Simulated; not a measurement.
Candidate structures and what became of them. Ethanol, drawn as CCO. Multiplicity 1 throughout.

Atoms are numbered as in this geometry, which each start damages in one way:

```xyz
9

C     -0.8718     0.2193     0.1948
C      0.3979    -0.3521    -0.4247
O      1.5530     0.3689    -0.0610
H     -1.7383    -0.3440    -0.1400
H     -0.9931     1.2605    -0.0946
H     -0.8236     0.1660     1.2826
H      0.5064    -1.4108    -0.1443
H      0.3513    -0.2884    -1.5143
H      1.6182     0.3807     0.9015
```
Charge 0, spin multiplicity 1.

Method: PBE/def2-TZVP, restricted.

```
                                          start               first stationary point                                                                 final structure  point group  ΔE (kcal/mol)
-  --------------------------------------------  -----------------------------------  ------------------------------------------------------------------------------  -----------  -------------
A                all coordinates scaled by 0.88                              minimum                                                                      same bonds           C1            0.0
B              positions of C2 and O3 exchanged                    very flat minimum                             complex of C2H4O + H2 (closest contact O···H 2.8 Å)           Cs           93.9
C  every atom displaced at random, sigma 0.20 A                              minimum  same bonds; against H: another conformation, C–C–O–H torsions 180° against 59°           Cs            0.1
D                 bond C2-O3 stretched by 0.9 A                              minimum                                                                      same bonds           C1            0.0
E                 bond C1-H4 stretched by 0.9 A                              minimum                                                                      same bonds           C1            0.0
F              positions of C1 and O3 exchanged  minimum of the loosely bound pieces                      complex of C2H4 + H2O (closest contact C···H 2.5 Å), C=C.O           Cs           14.7
G  every atom displaced at random, sigma 0.10 A                              minimum                                                                      same bonds           C1            0.0
H                all coordinates scaled by 1.25                              minimum                                                                      same bonds           C1            0.0
```

ΔE is the electronic energy of the final structure above the lowest one found. Bonds are judged by distance (1.2 times the sum of covalent radii, 1.32 for bridging hydrogen, 1.5 where pieces are held stiffly; atoms across a flat four-ring of two O, N, S or halogen bridges, and doubly bridged s-block atoms, are not joined). These are local relaxations, not a global search.
B, F: Distances between the pieces and their soft modes are only loosely converged.
